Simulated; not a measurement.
Rock-salt SrS was calculated with PBEsol (plane waves, PAW).

Numerical settings: plane-wave cutoff 520 eV, 10×10×10 k mesh, Fermi–Dirac smearing 0.01 eV, scalar-relativistic PAW data made under PBE.

Pressure at four volumes; x = ln(V/26.591 Å³). One pressure is withheld.

| V (Å³/atom) | x | P (GPa) |
|---|---|---|
| 24.995 | -0.0619 | 3.77 |
| 26.591 | 0.0000 | 0.00 |
| 27.655 | 0.0392 | -1.92 |
| 28.186 | 0.0583 | ? |

Q: Pass a parabola P(x) through the three rows shown, estimate the bulk modulus and its pressure derivative near zero pressure, and predict the withheld pressure.

A: Slopes between the rows: (0.00 − (3.77))/(0.0000 − (-0.0619)) = -60.90 and (-1.92 − (0.00))/(0.0392 − (0.0000)) = -48.98 GPa. Their difference over the span 0.1011 is c = 11.92/0.1011 = 117.9 GPa, so P(x) = 3.77 + (-60.90)(x − (-0.0619)) + 117.9 (x − (-0.0619))(x − (0.0000)). At the middle row B = −dP/dx = −[-60.90 + 117.9 × 0.0619] = 53.6 GPa, and B′ = dB/dP = 2c/B = 4.4. At x = 0.0583 the parabola gives -2.72 GPa; the run gives -2.73 GPa. The Birch–Murnaghan fit to the energies at all volumes has B0 = 53.2 GPa and B′ = 4.3.
